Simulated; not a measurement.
Born–Oppenheimer molecular dynamics of BH4NO (7 atoms, charge 0, multiplicity 1). It starts from a relaxed structure.

Method: RKS PBE0/def2-TZVP.

```json
{"ensemble": "NVE (velocity Verlet)", "time step": "1 fs", "steps asked": "100", "starting velocities drawn for": "2000 K", "seed": "761929"}
```

First frame:

```xyz
7
Properties=species:S:1:pos:R:3
B 0.058 0.069 -0.002
O -0.006 -0.521 1.234
H -0.866 -0.424 1.643
N 1.258 0.004 -0.714
H 2.076 -0.459 -0.355
H 1.374 0.413 -1.622
H -0.889 0.636 -0.477
```

Question: What does the run give?

Answer: All steps were run.

```
steps done                                               : 100
time covered                                             : 100 fs
mean temperature over the second half                    : 1000 K
spread of the potential energy over the second half      : 22.8 meV per atom
mean potential energy of the second half above the start : 95.0 meV per atom
```

The conserved energy wandered by up to 5.5 meV per atom (net 3.1 meV per atom), which is poor conservation. Over the second half the temperature averaged 0.50 of the 2000 K drawn at the start: a run that starts near a minimum puts about half its kinetic energy into the potential. A run of 0.1 ps of so small a system gives no equilibrium averages.

Question: What happens to the structure?

Answer: The same pairs are bonded in the first frame and the last. Pairs count as bonded within 1.25 times the sum of covalent radii (0.12 Å more for H–H). This is one draw of velocities; another would differ in detail.

Question: How do temperature and energy run in time?

Answer: 
```tsv
time (fs)	T (K)	potential energy less start (eV)	conserved less start (meV/atom)
0	2000	0.000	0.00
5	1055	0.617	0.86
10	656	0.892	3.27
15	789	0.816	4.69
20	1205	0.535	3.02
25	775	0.805	1.86
30	1100	0.587	0.73
35	1296	0.476	2.92
40	1297	0.477	3.21
45	550	0.961	3.30
50	1077	0.605	1.12
55	1055	0.624	1.96
60	984	0.679	3.24
65	495	1.008	5.06
70	920	0.726	4.01
75	1281	0.484	2.78
80	1158	0.556	1.78
85	815	0.777	1.63
90	1045	0.637	2.78
95	1087	0.615	3.59
100	719	0.849	3.07
```

Time of the run: 100 s on 2 threads of Arm Neoverse V2, with other jobs on the host, peak memory 0.18 GiB.
